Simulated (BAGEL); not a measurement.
**HF/STO-3G (density fitting with qzvpp-jkfit) run of C3H2FP (SMILES C#C/P=C/F)**

What is the vertical ionisation energy of C3H2FP at HF/STO-3G (density fitting with qzvpp-jkfit)? 

The results are computed with BAGEL 1.2.2.

### Step 1. Starting point

C3H2FP has 7 atoms, charge 0, and is taken as a singlet. As SMILES, `C#C/P=C/F`. Geometry: relaxed at GFN2-xTB.

Bond lengths: C1–C2 1.203 Å, C2–P3 1.758 Å, P3–C4 1.677 Å, C4–F5 1.344 Å, C1–H6 1.051 Å, C4–H7 1.083 Å. Angles: C1–C2–P3 172.1°, C2–P3–C4 96.4°, P3–C4–F5 120.6°, C2–C1–H6 176.2°, P3–C4–H7 127.5°, F5–C4–H7 111.8°.

### Step 2. A single-point energy at HF/STO-3G (density fitting with qzvpp-jkfit)

Input file calc.json:

```json
{ "bagel" : [

{
  "title" : "molecule",
  "basis" : "sto-3g",
  "df_basis" : "qzvpp-jkfit",
  "angstrom" : true,
  "geometry" : [
    { "atom" : "C", "xyz" : [   -0.552840,   -0.761310,    1.885200 ] },
    { "atom" : "C", "xyz" : [   -0.526140,   -0.029430,    0.930460 ] },
    { "atom" : "P", "xyz" : [   -0.664840,    1.162450,   -0.354740 ] },
    { "atom" : "C", "xyz" : [    0.467130,    0.466980,   -1.378570 ] },
    { "atom" : "F", "xyz" : [    0.754050,    1.029600,   -2.564440 ] },
    { "atom" : "H", "xyz" : [   -0.523740,   -1.436650,    2.690400 ] },
    { "atom" : "H", "xyz" : [    1.046380,   -0.431640,   -1.208310 ] }
  ]
},
{ "title" : "hf" },
{ "title" : "print", "file" : "orbitals.molden", "orbitals" : true }

]}
```

On the command line:

```console
$ BAGEL_NUM_THREADS=1 BAGEL calc.json > calc.out
```

Standard output:

```text
* using 1 threads per process

  ===============================================================
  ===============================================================

  *** Geometry ***

  { "atom" : "C", "xyz" : [     -1.044716,     -1.438667,      3.562512 ] },
  { "atom" : "C", "xyz" : [     -0.994261,     -0.055615,      1.758315 ] },
  { "atom" : "P", "xyz" : [     -1.256366,      2.196712,     -0.670361 ] },
  { "atom" : "C", "xyz" : [      0.882748,      0.882464,     -2.605120 ] },
  { "atom" : "F", "xyz" : [      1.424948,      1.945662,     -4.846089 ] },
  { "atom" : "H", "xyz" : [     -0.989725,     -2.714875,      5.084119 ] },
  { "atom" : "H", "xyz" : [      1.977372,     -0.815681,     -2.283375 ] },

  Number of auxiliary basis functions:      466

  Since a DF basis is specified, we compute 2- and 3-index integrals:
    o Being stored without compression. Storage requirement is 0.004 GB

  Number of basis functions:       31
  Number of electrons      :       44

    * METHOD: MOLECULE                             0.14

  *** RHF ***

  === Nuclear Repulsion ===
   180.2801370977

      * DIIS with orbital gradients will be used.

  === RHF iteration (sto-3g) ===
      0       -548.09765783          0.01668868           0.02
      1       -548.16595136          0.00865122           0.02
      2       -548.18602377          0.00162284           0.02
      3       -548.18716606          0.00058505           0.02
      4       -548.18728221          0.00024308           0.02
      5       -548.18730261          0.00008714           0.02
      6       -548.18730850          0.00003518           0.02
      7       -548.18730959          0.00001188           0.02
      8       -548.18730972          0.00000592           0.02
      9       -548.18730976          0.00000184           0.02
     10       -548.18730976          0.00000108           0.02
     11       -548.18730976          0.00000039           0.02
     12       -548.18730976          0.00000020           0.02
     13       -548.18730976          0.00000007           0.02
     14       -548.18730976          0.00000002           0.02
     15       -548.18730976          0.00000001           0.02
    * SCF iteration converged.

    * Permanent dipole moment:
           (   -0.122944,     0.193004,    -0.035120) a.u.

    * METHOD: HF                                   0.42

    * METHOD: PRINT                                0.00

  ===============================================================
```

Wall time 0.73 s (1 thread of Arm Neoverse V2, shared host); peak memory 0.082 GiB.

### Step 3. The doublet cation at the same level

Input file job.json:

```json
{ "bagel": [

{
  "title": "molecule",
  "basis": "sto-3g",
  "df_basis": "qzvpp-jkfit",
  "angstrom": true,
  "geometry": [
    { "atom": "C", "xyz": [   -0.552840,   -0.761310,    1.885200 ] },
    { "atom": "C", "xyz": [   -0.526140,   -0.029430,    0.930460 ] },
    { "atom": "P", "xyz": [   -0.664840,    1.162450,   -0.354740 ] },
    { "atom": "C", "xyz": [    0.467130,    0.466980,   -1.378570 ] },
    { "atom": "F", "xyz": [    0.754050,    1.029600,   -2.564440 ] },
    { "atom": "H", "xyz": [   -0.523740,   -1.436650,    2.690400 ] },
    { "atom": "H", "xyz": [    1.046380,   -0.431640,   -1.208310 ] }
  ]
},
{ "title": "uhf", "charge": 1, "nopen": 1 },
{ "title": "print", "file": "orbitals.molden", "orbitals": true }

]}
```

On the command line:

```console
$ BAGEL_NUM_THREADS=1 BAGEL job.json > job.out
```

Standard output:

```text
* using 1 threads per process

  ===============================================================
  ===============================================================

  *** Geometry ***

  { "atom" : "C", "xyz" : [     -1.044716,     -1.438667,      3.562512 ] },
  { "atom" : "C", "xyz" : [     -0.994261,     -0.055615,      1.758315 ] },
  { "atom" : "P", "xyz" : [     -1.256366,      2.196712,     -0.670361 ] },
  { "atom" : "C", "xyz" : [      0.882748,      0.882464,     -2.605120 ] },
  { "atom" : "F", "xyz" : [      1.424948,      1.945662,     -4.846089 ] },
  { "atom" : "H", "xyz" : [     -0.989725,     -2.714875,      5.084119 ] },
  { "atom" : "H", "xyz" : [      1.977372,     -0.815681,     -2.283375 ] },

  Number of auxiliary basis functions:      466

  Since a DF basis is specified, we compute 2- and 3-index integrals:
    o Being stored without compression. Storage requirement is 0.004 GB

  Number of basis functions:       31
  Number of electrons      :       44

    * METHOD: MOLECULE                             0.15

  *** Open-shell HF ***

  === Nuclear Repulsion ===
   180.2801370977

      * DIIS with orbital gradients will be used.

  === UHF iteration (sto-3g) ===
      0       -547.83569171          0.03999869           0.04
      1       -547.93852962          0.02210335           0.04
      2       -547.96139089          0.01284384           0.04
      3       -547.97134846          0.00228986           0.04
      4       -547.97222499          0.00104895           0.04
      5       -547.97309448          0.00054422           0.04
      6       -547.97376660          0.00033260           0.04
      7       -547.97421074          0.00021394           0.04
      8       -547.97450711          0.00015327           0.04
      9       -547.97494319          0.00009960           0.04
     10       -547.97514657          0.00007889           0.04
     11       -547.97530732          0.00007380           0.04
     12       -547.97545662          0.00007158           0.04
     13       -547.97548780          0.00007122           0.04
     14       -547.97558696          0.00006974           0.04
     15       -547.97585569          0.00005819           0.04
     16       -547.97599850          0.00004120           0.04
     17       -547.97606169          0.00002174           0.04
     18       -547.97607474          0.00001130           0.04
     19       -547.97608107          0.00000717           0.04
     20       -547.97608110          0.00000443           0.04
     21       -547.97608106          0.00000212           0.04
     22       -547.97608105          0.00000141           0.04
     23       -547.97608111          0.00000086           0.04
     24       -547.97608113          0.00000056           0.04
     25       -547.97608114          0.00000049           0.04
     26       -547.97608115          0.00000036           0.04
     27       -547.97608115          0.00000024           0.04
     28       -547.97608115          0.00000011           0.04
     29       -547.97608115          0.00000008           0.04
     30       -547.97608115          0.00000006           0.04
     31       -547.97608115          0.00000003           0.04
     32       -547.97608115          0.00000002           0.04
     33       -547.97608115          0.00000002           0.04
     34       -547.97608115          0.00000001           0.04
     35       -547.97608115          0.00000001           0.04
     36       -547.97608115          0.00000001           0.04
    * SCF iteration converged.

    * S^2 (UHF) is 0.9688

    * Permanent dipole moment:
           (   -0.053750,     0.357400,    -0.352590) a.u.

    * METHOD: UHF                                  1.58

    * METHOD: PRINT                                0.00

  ===============================================================
```

Run time: 1.9 s. Hardware: 1 thread of Arm Neoverse V2, shared host; peak memory 0.082 GiB.

### Step 4. Outcome

Level: HF/STO-3G (density fitting with qzvpp-jkfit).

```
                                          quantity          value
                      singlet C3H2FP: total energy  -548.18731 Eh
                     singlet C3H2FP: dipole moment         0.59 D
                       singlet C3H2FP: HOMO energy       -6.40 eV
                       singlet C3H2FP: LUMO energy        5.56 eV
                     singlet C3H2FP: HOMO–LUMO gap       11.96 eV
                      doublet cation: total energy  -547.97608 Eh
                              doublet cation: ⟨S²⟩          0.969
vertical ionisation energy (to the doublet cation)       5.748 eV
```

**Reading.** The vertical ionisation energy comes to 5.75 eV (555 kJ/mol). The negative HOMO energy of the first species, 6.40 eV, lies 0.66 eV above that difference. In a minimal basis such a difference can be off by several eV, whatever the method. ⟨S²⟩ (doublet cation) is 0.97 where a pure doublet has 0.75: the reference is spin-contaminated.
